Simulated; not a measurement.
Reaction: C3H3N (SMILES C(C#N)=C) → C3H2N (SMILES [CH]=CC#N, doublet) + H (doublet) (the C-H bond breaks)
Each species at its own B3LYP-D3(BJ)/def2-TZVP minimum.

Quantity: bond dissociation energy (enthalpy at 298 K, B3LYP-D3(BJ) rigid-rotor harmonic-oscillator terms), in kcal/mol. Radicals and triplets start from unrestricted determinants; spin-orbit coupling is neglected. CBS(X,Y): correlation extrapolated as X^-3, Hartree-Fock from the larger set. A bracket is a step between two methods taken in the basis named. The functionals are non-relativistic, so their misses hold any scalar relativity. Double hybrids freeze cores in their MP2 part. '+ core + X2C': CCSD(T) terms for core correlation (cc-pwCVTZ) and scalar relativity (cc-pVTZ-DK). Where a partner has so few electrons that a lower coupled-cluster level is exact, that level stands in. The restricted determinant of C3H3N (C=CC#N, singlet) is unstable towards broken spin symmetry in at least one set run. The UHF reference of C3H2N ([CH]=CC#N, doublet) is spin-contaminated (<S^2> up to 0.38 over the pure value in the sets run).

CCSD(T)/CBS(cc-pVTZ,cc-pVQZ) + [CCSDT(Q) - CCSD(T)]/cc-pVDZ + core + X2C gives 113.7 kcal/mol.

Q: What does PBE/def2-TZVPD give here, and how do the other levels compare?

A: PBE gives 109.2 kcal/mol, 4.5 kcal/mol below it. Differences of the others: B3LYP/def2-TZVPD -2.5; wB97M-V/def2-TZVPD -0.4; B2PLYP/def2-TZVPD -2.2; CCSD(T)/CBS(cc-pVTZ,cc-pVQZ) + core + X2C 0.9 kcal/mol. Nearer than PBE: B3LYP/def2-TZVPD, wB97M-V/def2-TZVPD, B2PLYP/def2-TZVPD, CCSD(T)/CBS(cc-pVTZ,cc-pVQZ) + core + X2C.
